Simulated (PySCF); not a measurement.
**C4, triplet: data card**

These are results of UPBE0 in PySCF with C def2-TZVP; no relativity; density-fitted integrals, not measurements.

The structure is a minimum.

```
Point group                                                                   : D2d
Bond lengths                                                                  : C–C 1.430 Å (×4), C–C 1.937 Å (×2)
Bond angles                                                                   : C–C–C 47.4° (×8), C–C–C 85.3° (×4)
Principal quadrupole moments (Buckingham, traceless) about the centre of mass : -1.15, -1.15, 2.30 D Å
Zero-point energy                                                             : 27.8 kJ/mol
Entropy at 298.15 K and 1 bar (electronic part: spin only)                    : 253.3 J/(mol K)
Highest occupied level (β)                                                    : -7.89 eV
Heat capacity Cp at 298.15 K                                                  : 52.8 J/(mol K)
Rotational symmetry number                                                    : 4
Spin squared ⟨S²⟩                                                             : 2.027
Lowest empty level (β)                                                        : -4.39 eV
Enthalpy at 298.15 K above 0 K                                                : 11.66 kJ/mol
Dipole moment                                                                 : 0.00 D
Rotational constants                                                          : 0.6869, 0.6869, 0.3743 cm⁻¹
Principal polarisabilities                                                    : 25.2, 63.3, 63.3 bohr³
Atomisation energy without zero-point energy                                  : 1762 kJ/mol
```

Harmonic modes (masses in u: C 12.000):
```
symmetry  ω (cm⁻¹)  IR (km/mol, summed over degenerate members)
      a1       617                                          0.0
      b2       634                                          9.7
       e       655                                          981
      b1       744                                          0.0
      a1      1349                                          0.0
```

In D2d the vibrations span 2a1 + b2 + e + b1. The a1, b1 modes carry no infrared intensity, as symmetry demands.

Charges (e):
| atom | Mulliken | Löwdin | polar tensor | spin (Mulliken) | Mayer order to C1 |
| --- | --- | --- | --- | --- | --- |
| C1 | 0.00 | 0.00 | 0.00 | 0.50 | – |
| C2,4 | 0.00 | 0.00 | 0.00 | 0.50 | 1.14 |
| C3 | 0.00 | 0.00 | 0.00 | 0.50 | 0.71 |
Other Mayer orders above 0.3: C–C 0.71, C–C 1.14 (×2).

Mulliken populations on C1: s 3.62, p 2.28, d 0.09, f 0.01.

Outer orbital energies (eV). α occupied: -18.51, -18.51, -13.52, -12.56, -11.58, -9.03, -8.44, -8.44; empty: -2.49, -2.49, -0.71, 3.52. β occupied: -27.59, -17.72, -17.72, -11.98, -11.95, -10.18, -7.89; empty: -4.39, -4.39, -2.18, -2.18.

Only a few start shapes were tried, so a lower isomer may exist. At this level a broken-symmetry Ms = 0 minimum of D2h symmetry lies 112 kJ/mol below this structure.

The final relaxation and frequency run took 22 s on 4 threads of a shared Arm Neoverse V1 host, with 124 basis functions and 6 gradients; the process peaked at 1.4 GiB.
